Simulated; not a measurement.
**Nudged elastic band run: H7NOSi**

input.yaml

```yaml
crystal:
  periodic: [false, false, false]
  atoms:
    - { symbol: Si, position_ang: [0.316161, 0.050655, -0.130634] }
    - { symbol: H, position_ang: [0.298093, -0.027205, 1.373991] }
    - { symbol: "N", position_ang: [1.898982, 0.005525, -0.842246] }
    - { symbol: H, position_ang: [2.462449, -0.833416, -0.760633] }
    - { symbol: H, position_ang: [2.486141, 0.83015, -0.782835] }
    - { symbol: H, position_ang: [-0.309478, 1.333502, -0.549712] }
    - { symbol: H, position_ang: [-0.41903, -1.146199, -0.641573] }
    - { symbol: O, position_ang: [-2.515732, 0.059547, 0.960671] }
    - { symbol: H, position_ang: [-2.630709, -0.842213, 0.640703] }
    - { symbol: H, position_ang: [-2.077576, -0.060048, 1.81107] }
basis:
  gaussian: { orbitals: def2-SVP }
hamiltonian:
  xc: pbe0
  dispersion: d4
neb:
  order_check: false
  images: 7
  f_tol: 0.03
  max_iterations: 60
  final_atoms:
    - { symbol: Si, position_ang: [-0.29010961, 0.05762088, -0.93887039] }
    - { symbol: H, position_ang: [-0.54323281, 0.63419427, 3.190346] }
    - { symbol: "N", position_ang: [1.35983142, -0.19738115, -0.53675907] }
    - { symbol: H, position_ang: [1.84459377, -1.05227093, -0.77840432] }
    - { symbol: H, position_ang: [1.83338249, 0.31652131, 0.19631153] }
    - { symbol: H, position_ang: [-0.5510557, 1.49958356, -1.1807946] }
    - { symbol: H, position_ang: [-0.52403632, -0.78063819, -2.15381746] }
    - { symbol: O, position_ang: [-1.40473575, -0.3228701, 0.2525777] }
    - { symbol: H, position_ang: [-1.42264802, -1.24193047, 0.53680802] }
    - { symbol: H, position_ang: [-0.79268846, 0.45746882, 2.49140459] }
  initial_path:
    images:
      - { positions_ang: [[0.316161, 0.050655, -0.130634], [0.298093, -0.027205, 1.373991], [1.898982, 0.005525, -0.842246], [2.462449, -0.833416, -0.760633], [2.486141, 0.83015, -0.782835], [-0.309478, 1.333502, -0.549712], [-0.41903, -1.146199, -0.641573], [-2.515732, 0.059547, 0.960671], [-2.630709, -0.842213, 0.640703], [-2.077576, -0.060048, 1.81107]] }
      - { positions_ang: [[0.23728946, 0.03779411, -0.09801249], [0.21976327, -0.01640661, 1.48291936], [1.85479083, 0.0044211, -0.77948202], [2.40331833, -0.85414589, -0.76021844], [2.41984594, 0.85252747, -0.77901055], [-0.40406885, 1.29588415, -0.53813665], [-0.48367266, -1.1595603, -0.60148812], [-2.35772894, 0.04385266, 0.87242072], [-2.57829888, -0.79180471, 0.48990487], [-1.8019375, -0.04226398, 1.78990532]] }
      - { positions_ang: [[0.15841792, 0.02493321, -0.06539099], [0.14143353, -0.00560821, 1.59184771], [1.81059966, 0.00331721, -0.71671804], [2.34418766, -0.87487578, -0.75980388], [2.35355088, 0.87490494, -0.7751861], [-0.4986597, 1.25826629, -0.5265613], [-0.54831532, -1.1729216, -0.56140323], [-2.19972587, 0.02815832, 0.78417045], [-2.52588876, -0.74139642, 0.33910675], [-1.526299, -0.02447995, 1.76874064]] }
      - { positions_ang: [[0.07954638, 0.01207232, -0.03276948], [0.0631038, 0.00519018, 1.70077607], [1.7664085, 0.00221331, -0.65395406], [2.28505698, -0.89560567, -0.75938933], [2.28725582, 0.89728241, -0.77136165], [-0.59325055, 1.22064844, -0.51498595], [-0.61295798, -1.1862829, -0.52131835], [-2.04172281, 0.01246398, 0.69592017], [-2.47347863, -0.69098813, 0.18830862], [-1.25066051, -0.00669593, 1.74757596]] }
      - { positions_ang: [[0.00067484, -0.00078858, -0.00014797], [-0.01522594, 0.01598858, 1.80970442], [1.72221733, 0.00110941, -0.59119008], [2.22592631, -0.91633556, -0.75897477], [2.22096076, 0.91965988, -0.7675372], [-0.6878414, 1.18303058, -0.5034106], [-0.67760064, -1.19964421, -0.48123346], [-1.88371975, -0.00323036, 0.60766989], [-2.42106851, -0.64057984, 0.03751049], [-0.97502201, 0.0110881, 1.72641128]] }
      - { positions_ang: [[-0.07202127, 0.01381379, -0.23482858], [-0.14722766, 0.17054, 2.15486482], [1.63162085, -0.04851323, -0.57758233], [2.13059318, -0.95031941, -0.76383216], [2.12406619, 0.76887524, -0.52657502], [-0.65364498, 1.26216883, -0.6727566], [-0.63920956, -1.0948927, -0.89937946], [-1.76397375, -0.0831403, 0.51889684], [-2.17146339, -0.7909175, 0.16233487], [-0.92943862, 0.12268328, 1.91765961]] }
      - { positions_ang: [[-0.14471738, 0.02841615, -0.46950918], [-0.27922938, 0.32509142, 2.50002521], [1.54102437, -0.09813587, -0.56397458], [2.03526004, -0.98430325, -0.76868954], [2.02717162, 0.6180906, -0.28561284], [-0.61944855, 1.34130707, -0.8421026], [-0.60081848, -0.9901412, -1.31752546], [-1.64422775, -0.16305023, 0.4301238], [-1.92185827, -0.94125515, 0.28715926], [-0.88385523, 0.23427846, 2.10890794]] }
      - { positions_ang: [[-0.2174135, 0.04301851, -0.70418979], [-0.41123109, 0.47964285, 2.84518561], [1.45042789, -0.14775851, -0.55036682], [1.93992691, -1.01828709, -0.77354693], [1.93027706, 0.46730595, -0.04465065], [-0.58525213, 1.42044531, -1.0114486], [-0.5624274, -0.88538969, -1.73567146], [-1.52448175, -0.24296016, 0.34135075], [-1.67225314, -1.09159281, 0.41198364], [-0.83827184, 0.34587364, 2.30015626]] }
      - { positions_ang: [[-0.29010961, 0.05762088, -0.93887039], [-0.54323281, 0.63419427, 3.190346], [1.35983142, -0.19738115, -0.53675907], [1.84459377, -1.05227093, -0.77840432], [1.83338249, 0.31652131, 0.19631153], [-0.5510557, 1.49958356, -1.1807946], [-0.52403632, -0.78063819, -2.15381746], [-1.40473575, -0.3228701, 0.2525777], [-1.42264802, -1.24193047, 0.53680802], [-0.79268846, 0.45746882, 2.49140459]] }
```

Run as:

```bash
$ dft run input.yaml --threads 2 --pin off --max-ram 3072MiB --backend cpu --events-out ev --progress --plain --runs-dir out
```

Output, in part (warnings, iteration lines):

```
NEB end point (image 0): max|allowed force component| = 2.236e-2 eV/Å (the criterion of neb.relax_end_points is 1.000e-2)
NEB end point (image 8): max|allowed force component| = 1.461e-2 eV/Å (the criterion of neb.relax_end_points is 1.000e-2)
NEB iter   1: max|band force component| = 9.474e0 eV/Å  barrier→ = 3.5639 eV  barrier← = 4.2543 eV  Δτ_max = 0.2000 Å  (210 SCF iters)
NEB iter   2: max|band force component| = 2.305e0 eV/Å  barrier→ = 2.2905 eV  barrier← = 2.9809 eV  Δτ_max = 0.2000 Å  (191 SCF iters)
NEB iter   3: max|band force component| = 4.003e0 eV/Å  barrier→ = 1.6045 eV  barrier← = 2.2949 eV  Δτ_max = 0.1009 Å  (190 SCF iters)
NEB iter   4: max|band force component| = 7.315e-1 eV/Å  barrier→ = 1.7243 eV  barrier← = 2.4147 eV  Δτ_max = 0.1998 Å  (186 SCF iters)
NEB iter   5: max|band force component| = 2.623e0 eV/Å  barrier→ = 1.9163 eV  barrier← = 2.6068 eV  Δτ_max = 0.1005 Å  (187 SCF iters)
NEB iter   6: max|band force component| = 1.056e0 eV/Å  barrier→ = 1.6170 eV  barrier← = 2.3074 eV  Δτ_max = 0.1919 Å  (177 SCF iters)
NEB iter   7: max|band force component| = 6.163e-1 eV/Å  barrier→ = 1.5796 eV  barrier← = 2.2700 eV  Δτ_max = 0.1374 Å  (169 SCF iters)
NEB iter   8: max|band force component| = 8.225e-1 eV/Å  barrier→ = 1.5574 eV  barrier← = 2.2478 eV  CI = image 3  Δτ_max = 0.1333 Å  (182 SCF iters)
NEB iter   9: max|band force component| = 4.334e-1 eV/Å  barrier→ = 1.6030 eV  barrier← = 2.2935 eV  CI = image 3  Δτ_max = 0.0705 Å  (175 SCF iters)
NEB iter  10: max|band force component| = 1.546e-1 eV/Å  barrier→ = 1.5942 eV  barrier← = 2.2847 eV  CI = image 3  Δτ_max = 0.1051 Å  (170 SCF iters)
NEB iter  11: max|band force component| = 2.242e-1 eV/Å  barrier→ = 1.5802 eV  barrier← = 2.2706 eV  CI = image 3  Δτ_max = 0.0525 Å  (166 SCF iters)
NEB iter  12: max|band force component| = 1.850e-1 eV/Å  barrier→ = 1.5702 eV  barrier← = 2.2606 eV  CI = image 3  Δτ_max = 0.0524 Å  (161 SCF iters)
NEB iter  13: max|band force component| = 1.871e-1 eV/Å  barrier→ = 1.5583 eV  barrier← = 2.2487 eV  CI = image 3  Δτ_max = 0.0524 Å  (161 SCF iters)
NEB iter  14: max|band force component| = 2.246e-1 eV/Å  barrier→ = 1.5441 eV  barrier← = 2.2345 eV  CI = image 3  Δτ_max = 0.0526 Å  (161 SCF iters)
NEB iter  15: max|band force component| = 2.667e-1 eV/Å  barrier→ = 1.5282 eV  barrier← = 2.2186 eV  CI = image 3  Δτ_max = 0.0525 Å  (160 SCF iters)
NEB iter  16: max|band force component| = 2.998e-1 eV/Å  barrier→ = 1.5114 eV  barrier← = 2.2018 eV  CI = image 3  Δτ_max = 0.0525 Å  (163 SCF iters)
NEB iter  17: max|band force component| = 3.230e-1 eV/Å  barrier→ = 1.4937 eV  barrier← = 2.1841 eV  CI = image 3  Δτ_max = 0.1052 Å  (161 SCF iters)
NEB iter  18: max|band force component| = 3.667e-1 eV/Å  barrier→ = 1.4561 eV  barrier← = 2.1466 eV  CI = image 3  Δτ_max = 0.2000 Å  (171 SCF iters)
NEB iter  19: max|band force component| = 4.030e-1 eV/Å  barrier→ = 1.3848 eV  barrier← = 2.0752 eV  CI = image 3  Δτ_max = 0.1001 Å  (179 SCF iters)
NEB iter  20: max|band force component| = 4.227e-1 eV/Å  barrier→ = 1.3501 eV  barrier← = 2.0405 eV  CI = image 3  Δτ_max = 0.1004 Å  (167 SCF iters)
NEB iter  21: max|band force component| = 5.201e-1 eV/Å  barrier→ = 1.3135 eV  barrier← = 2.0040 eV  CI = image 3  Δτ_max = 0.0501 Å  (174 SCF iters)
NEB iter  22: max|band force component| = 5.037e-1 eV/Å  barrier→ = 1.2961 eV  barrier← = 1.9866 eV  CI = image 3  Δτ_max = 0.0501 Å  (165 SCF iters)
NEB iter  23: max|band force component| = 4.947e-1 eV/Å  barrier→ = 1.2861 eV  barrier← = 1.9766 eV  CI = image 3  Δτ_max = 0.0500 Å  (169 SCF iters)
NEB iter  24: max|band force component| = 3.970e-1 eV/Å  barrier→ = 1.2695 eV  barrier← = 1.9600 eV  CI = image 3  Δτ_max = 0.1020 Å  (166 SCF iters)
NEB iter  25: max|band force component| = 5.089e-1 eV/Å  barrier→ = 1.2520 eV  barrier← = 1.9424 eV  CI = image 3  Δτ_max = 0.0517 Å  (173 SCF iters)
NEB iter  26: max|band force component| = 2.242e-1 eV/Å  barrier→ = 1.2490 eV  barrier← = 1.9395 eV  CI = image 3  Δτ_max = 0.0999 Å  (169 SCF iters)
NEB iter  27: max|band force component| = 3.005e-1 eV/Å  barrier→ = 1.2483 eV  barrier← = 1.9387 eV  CI = image 3  Δτ_max = 0.0500 Å  (174 SCF iters)
NEB iter  28: max|band force component| = 1.041e-1 eV/Å  barrier→ = 1.2477 eV  barrier← = 1.9381 eV  CI = image 3  Δτ_max = 0.1004 Å  (165 SCF iters)
NEB iter  29: max|band force component| = 2.559e-1 eV/Å  barrier→ = 1.2476 eV  barrier← = 1.9380 eV  CI = image 3  Δτ_max = 0.0500 Å  (170 SCF iters)
NEB iter  30: max|band force component| = 1.010e-1 eV/Å  barrier→ = 1.2477 eV  barrier← = 1.9381 eV  CI = image 3  Δτ_max = 0.0981 Å  (156 SCF iters)
NEB iter  31: max|band force component| = 2.627e-1 eV/Å  barrier→ = 1.2473 eV  barrier← = 1.9378 eV  CI = image 3  Δτ_max = 0.0501 Å  (163 SCF iters)
NEB iter  32: max|band force component| = 2.110e-1 eV/Å  barrier→ = 1.2473 eV  barrier← = 1.9377 eV  CI = image 3  Δτ_max = 0.0497 Å  (159 SCF iters)
NEB iter  33: max|band force component| = 1.489e-1 eV/Å  barrier→ = 1.2473 eV  barrier← = 1.9377 eV  CI = image 3  Δτ_max = 0.0498 Å  (142 SCF iters)
NEB iter  34: max|band force component| = 8.236e-2 eV/Å  barrier→ = 1.2473 eV  barrier← = 1.9377 eV  CI = image 3  Δτ_max = 0.0501 Å  (145 SCF iters)
NEB iter  35: max|band force component| = 1.961e-1 eV/Å  barrier→ = 1.2473 eV  barrier← = 1.9377 eV  CI = image 3  Δτ_max = 0.0251 Å  (144 SCF iters)
NEB iter  36: max|band force component| = 6.505e-2 eV/Å  barrier→ = 1.2473 eV  barrier← = 1.9377 eV  CI = image 3  Δτ_max = 0.0499 Å  (136 SCF iters)
NEB iter  37: max|band force component| = 4.540e-2 eV/Å  barrier→ = 1.2473 eV  barrier← = 1.9377 eV  CI = image 3  Δτ_max = 0.0494 Å  (134 SCF iters)
NEB iter  38: max|band force component| = 9.617e-2 eV/Å  barrier→ = 1.2473 eV  barrier← = 1.9377 eV  CI = image 3  Δτ_max = 0.0250 Å  (131 SCF iters)
NEB iter  39: max|band force component| = 4.116e-2 eV/Å  barrier→ = 1.2473 eV  barrier← = 1.9377 eV  CI = image 3  Δτ_max = 0.0496 Å  (133 SCF iters)
NEB iter  40: max|band force component| = 1.047e-1 eV/Å  barrier→ = 1.2473 eV  barrier← = 1.9377 eV  CI = image 3  Δτ_max = 0.0251 Å  (131 SCF iters)
NEB iter  41: max|band force component| = 3.161e-2 eV/Å  barrier→ = 1.2473 eV  barrier← = 1.9377 eV  CI = image 3  Δτ_max = 0.0503 Å  (128 SCF iters)
NEB iter  42: max|band force component| = 1.229e-1 eV/Å  barrier→ = 1.2473 eV  barrier← = 1.9377 eV  CI = image 3  Δτ_max = 0.0250 Å  (127 SCF iters)
NEB iter  43: max|band force component| = 4.435e-2 eV/Å  barrier→ = 1.2473 eV  barrier← = 1.9377 eV  CI = image 3  Δτ_max = 0.0506 Å  (125 SCF iters)
NEB iter  44: max|band force component| = 1.873e-1 eV/Å  barrier→ = 1.2473 eV  barrier← = 1.9377 eV  CI = image 3  Δτ_max = 0.0251 Å  (126 SCF iters)
NEB iter  45: max|band force component| = 4.904e-2 eV/Å  barrier→ = 1.2473 eV  barrier← = 1.9377 eV  CI = image 3  Δτ_max = 0.0506 Å  (122 SCF iters)
NEB iter  46: max|band force component| = 5.797e-2 eV/Å  barrier→ = 1.2473 eV  barrier← = 1.9377 eV  CI = image 3  Δτ_max = 0.0987 Å  (124 SCF iters)
NEB iter  47: max|band force component| = 9.562e-2 eV/Å  barrier→ = 1.2473 eV  barrier← = 1.9377 eV  CI = image 3  Δτ_max = 0.0507 Å  (127 SCF iters)
NEB iter  48: max|band force component| = 1.183e-1 eV/Å  barrier→ = 1.2473 eV  barrier← = 1.9377 eV  CI = image 3  Δτ_max = 0.0250 Å  (123 SCF iters)
NEB iter  49: max|band force component| = 8.081e-2 eV/Å  barrier→ = 1.2473 eV  barrier← = 1.9377 eV  CI = image 3  Δτ_max = 0.0249 Å  (123 SCF iters)
NEB iter  50: max|band force component| = 9.104e-2 eV/Å  barrier→ = 1.2473 eV  barrier← = 1.9377 eV  CI = image 3  Δτ_max = 0.0499 Å  (125 SCF iters)
NEB iter  51: max|band force component| = 1.051e-1 eV/Å  barrier→ = 1.2473 eV  barrier← = 1.9377 eV  CI = image 3  Δτ_max = 0.0977 Å  (123 SCF iters)
NEB iter  52: max|band force component| = 1.531e-1 eV/Å  barrier→ = 1.2473 eV  barrier← = 1.9377 eV  CI = image 3  Δτ_max = 0.1977 Å  (125 SCF iters)
NEB iter  53: max|band force component| = 3.035e-1 eV/Å  barrier→ = 1.2473 eV  barrier← = 1.9377 eV  CI = image 3  Δτ_max = 0.0992 Å  (131 SCF iters)
NEB iter  54: max|band force component| = 1.048e0 eV/Å  barrier→ = 1.2473 eV  barrier← = 1.9377 eV  CI = image 3  Δτ_max = 0.0484 Å  (123 SCF iters)
NEB iter  55: max|band force component| = 3.950e-1 eV/Å  barrier→ = 1.2473 eV  barrier← = 1.9377 eV  CI = image 3  Δτ_max = 0.0981 Å  (121 SCF iters)
NEB iter  56: max|band force component| = 1.771e-1 eV/Å  barrier→ = 1.2473 eV  barrier← = 1.9377 eV  CI = image 3  Δτ_max = 0.1993 Å  (123 SCF iters)
NEB iter  57: max|band force component| = 1.762e0 eV/Å  barrier→ = 1.2473 eV  barrier← = 1.9377 eV  CI = image 3  Δτ_max = 0.0939 Å  (126 SCF iters)
NEB iter  58: max|band force component| = 3.361e-1 eV/Å  barrier→ = 1.2473 eV  barrier← = 1.9377 eV  CI = image 3  Δτ_max = 0.1974 Å  (127 SCF iters)
NEB iter  59: max|band force component| = 1.583e-1 eV/Å  barrier→ = 1.2473 eV  barrier← = 1.9377 eV  CI = image 3  Δτ_max = 0.1938 Å  (128 SCF iters)
NEB iter  60: max|band force component| = 3.610e-1 eV/Å  barrier→ = 1.2473 eV  barrier← = 1.9377 eV  CI = image 3  Δτ_max = 0.0973 Å  (130 SCF iters)
Error: NEB band did not converge after 60 iterations: max|band force component| = 3.61e-1 eV/Å (threshold 3.0e-2); raise `neb.max_iterations` in a new run, which can start from the last band evaluated (`neb.initial_path`, with `crystal.atoms` and `neb.final_atoms` set to its first and last images), …
```

The run ended unconverged. The band didn't meet its force threshold, so its energies are provisional: the largest band force was still 0.36 eV/Å, and over the last iterations the top stayed at 1.25 eV. Neighbouring images lie up to 2.9 Å apart, so the band is torn or far too coarse. Inner images lie below an end point, which means an intermediate or an end that isn't the lowest structure nearby. The orbitals stay closed-shell, which can raise the energy where a bond breaks towards radicals; this wasn't checked here.

Final band (atoms are numbered from 1 in the order of the input):

| image | path coordinate (Å) | energy (kcal/mol) | Si1–H2 (Å) | O8–H10 (Å) | Si1–O8 (Å) |
| --- | --- | --- | --- | --- | --- |
| 0 | 0.00 | 0.0 | 1.51 | 0.96 | 3.03 |
| 1 | 2.91 | 2.4 | 1.50 | 0.96 | 3.55 |
| 2 | 5.83 | -3.7 | 1.49 | 0.97 | 3.13 |
| 3 | 8.74 | 28.8 | 1.78 | 1.13 | 1.90 |
| 4 | 9.43 | 0.1 | 2.24 | 1.72 | 1.71 |
| 5 | 10.12 | -13.1 | 2.87 | 2.14 | 1.68 |
| 6 | 10.81 | -15.6 | 3.52 | 2.44 | 1.67 |
| 7 | 11.51 | -15.8 | 3.86 | 2.46 | 1.67 |
| 8 | 12.20 | -15.9 | 4.18 | 2.45 | 1.68 |

Time of the run: 12 min on 2 threads of Intel(R) Xeon(R) Platinum 8175M CPU @ 2.50GHz (Skylake/Cascade Lake), with other jobs on the host, peak memory 0.17 GiB.
